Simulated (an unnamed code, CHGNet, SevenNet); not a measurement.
# Cubic perovskite KNbO3 (cubic high-temperature phase): properties by level of theory

```
level (code)    lattice constant a (Å)  elastic constant C11 (GPa)  elastic constant C44 (GPa)  Voigt–Reuss–Hill shear modulus (GPa)
--------------  ----------------------  --------------------------  --------------------------  ------------------------------------
CHGNet 0.3.0                     4.057                           ?                           ?                                  89.2
SevenNet-0                       4.058                           ?                        79.4                                   103
SevenNet-l3i5                    4.057                         378                        78.7                                   103
HSE06 (unnamed code)                   3.981                         436                         106                                   130
```

**Question.** Some entries are withheld; supply them.

**Answer.** 
- CHGNet 0.3.0, elastic constant C11 (GPa): 354
- CHGNet 0.3.0, elastic constant C44 (GPa): 67.5
- SevenNet-0, elastic constant C11 (GPa): 371

Caveats: the relaxation could not lower the start's symmetry, so the cell can be a saddle point above a distorted one (CHGNet 0.3.0, SevenNet-0, SevenNet-l3i5, HSE06). The unnamed code's density-functional and Hartree–Fock values are scalar-relativistic unless marked +SOC, with PAW data made under PBE.

The unnamed code is an electronic-structure program.
